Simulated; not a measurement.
Reactions of `C=C1CCC1`.

Computed with an electronic-structure code on PBE0-D4/def2-TZVP structures; ΔE is electronic, products minus reactants. CBS: MP2 limit from def2 TZ/QZ plus the TZ coupled-cluster correction, frozen cores. This one scheme is used for every species, atoms too. Functionals use def2-TZVPP. B3LYP here is the variant with VWN-RPA as its local correlation; programs differ in this. No spin–orbit coupling; open shells (•) take unrestricted orbitals. Spin–orbit coupling would lower the free atoms: a little for C. One conformer a species, not always the lowest.

```csv
reaction,CCSD(T)/CBS(def2) (kJ/mol)
`C=C1CCC1` → `C1=CCCC1`,-92
`C=C1CCC1` → `CC1=CC1C`,91
`C=C1CCC1` → `C=CC1CC1`,3
`C=C1CCC1` → `C1C[C@H]2C[C@@H]12`,31
`C=C1CCC1` → `C=C=CCC`,?
`C=C1CCC1` → `C=CCC=C`,?
`C=C1CCC1` → 5 C• + 8 H•,5428
`C=C1CCC1` → `CC=C=CC`,?
`C=C1CCC1` → `CC#CCC`,7
```

(1) Fill in the missing values. (Estimate.)

Largest T1 diagnostic: 0.011, for `C=C=CCC`.

Answers

(1) Computed: `C=C1CCC1` → `C=C=CCC`: +22.2 kJ/mol; `C=C1CCC1` → `C=CCC=C`: -15.4 kJ/mol; `C=C1CCC1` → `CC=C=CC`: +15.5 kJ/mol.

Wall-clock times of runs on species here (13 atoms): PBE0-D4/def2-TZVPP single point (9 runs), 2 to 4.5 s each; PBE0-D4/def2-TZVP vibrational analysis (8 runs), 95 s to 3 min each. They ran on 4 threads of various AMD EPYC, Arm Neoverse and Intel Xeon processors. The hosts were shared with other jobs. The program was a development build.
